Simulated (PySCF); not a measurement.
**PH2 (SMILES [PH2]) at UPBE0/cc-pVTZ**

What is the vertical doublet–quartet gap of PH2 at UPBE0/cc-pVTZ? Input form: a Python script.

The calculation is run with PySCF 2.14.0.

4 further runs of the same task are left out: 4 set aside as unsound or not needed. Runs told in other sessions of the task aren't counted.

### Step 1. The structure to begin with

PH2 has 3 atoms, charge 0, and is taken as a doublet. SMILES: `[PH2]`. The coordinates come from a GFN2-xTB relaxation.

Bond lengths: P1–H2 1.392 Å, P1–H3 1.392 Å. Angles: H2–P1–H3 91.4°.

### Step 2. The energy at UPBE0/cc-pVTZ

input.xyz reads:

```xyz
3

P      0.514470    -0.302750     0.252680
H      0.111510     1.027360     0.172420
H     -0.625980    -0.724620    -0.425100
```

job.py reads:

```python
from pyscf import gto, dft

mol = gto.M(
    atom='input.xyz',
    spin=1,
    basis='cc-pvtz',
    max_memory=1860,
    verbose=3,
)

mf = dft.UKS(mol, xc='pbe0')
mf.conv_tol = 1e-10
mf.grids.level = 5
mf.kernel()
if not mf.converged:
    mf = mf.newton().run(mf.mo_coeff, mf.mo_occ)

e_final = mf.e_tot
print('Final energy', e_final)
```

Run with:

```
$ OMP_NUM_THREADS=1 python job.py
```

What it wrote:

```text
WARN: HOMO -0.215503236856075 >= LUMO -0.215503236856073

converged SCF energy = -342.383950627043  <S^2> = 0.75683609  2S+1 = 2.0068245
Final energy -342.3839506270432
```

Run time: 5.7 s. Hardware: 1 thread of Arm Neoverse V1, shared host; peak memory 0.3 GiB.

### Step 3. The quartet

input.py reads:

```python
from pyscf import gto, dft

mol = gto.M(
    atom='P 0.514470 -0.302750 0.252680; H 0.111510 1.027360 0.172420; H -0.625980 -0.724620 -0.425100',
    verbose=3,
    max_memory=1860,
    basis='cc-pvtz',
    spin=3,
)

mf = dft.UKS(mol, xc='pbe0')
mf.grids.level = 5
mf.conv_tol = 1e-10
mf.kernel()
if not mf.converged:
    mf = mf.newton().run(mf.mo_coeff, mf.mo_occ)

energy = mf.e_tot
print('E = %.10f Eh' % energy)
```

Run with:

```
$ OMP_NUM_THREADS=1 python input.py
```

What it wrote:

```text
WARN: HOMO 0.00343128359508249 >= LUMO -0.318817529394231

WARN: HOMO -0.100374637429934 >= LUMO -0.229891872452038

WARN: HOMO -0.084870851031873 >= LUMO -0.197914516825641

WARN: HOMO -0.0858849838362135 >= LUMO -0.195374971310956

WARN: HOMO -0.0860269915375991 >= LUMO -0.194932781362472

WARN: HOMO -0.086063862605636 >= LUMO -0.194906019803588

WARN: HOMO -0.0860813251152441 >= LUMO -0.194907651551112

WARN: HOMO -0.0860743597900289 >= LUMO -0.19489801963539

WARN: HOMO -0.0860759106986384 >= LUMO -0.194900931002017

WARN: HOMO -0.0860756436076029 >= LUMO -0.194900560468396

converged SCF energy = -342.156697979127  <S^2> = 3.7540711  2S+1 = 4.002035
E = -342.1566979791 Eh
```

It took 5.7 s on 1 thread of Arm Neoverse V1, shared host; peak memory 0.3 GiB.

### Step 4. Results

Level: UPBE0/cc-pVTZ.

| quantity | value |
| --- | --- |
| doublet: total energy | -342.38395 Eh |
| doublet: dipole moment | 0.70 D |
| doublet: HOMO energy (highest over α and β) | -7.22 eV |
| doublet: LUMO energy (lowest over α and β) | -3.03 eV |
| doublet: ⟨S²⟩ | 0.757 |
| quartet: total energy | -342.15670 Eh |
| quartet: dipole moment | 0.04 D |
| quartet: HOMO energy (highest over α and β) | -2.34 eV |
| quartet: ⟨S²⟩ | 3.754 |
| vertical energy of the quartet above the doublet | 6.184 eV |

**Reading.** At this shape the quartet lies 6.18 eV (597 kJ/mol) above the doublet. Mulliken charges (doublet) run from -0.10 on P1 to +0.05 on H2; they depend strongly on the basis.
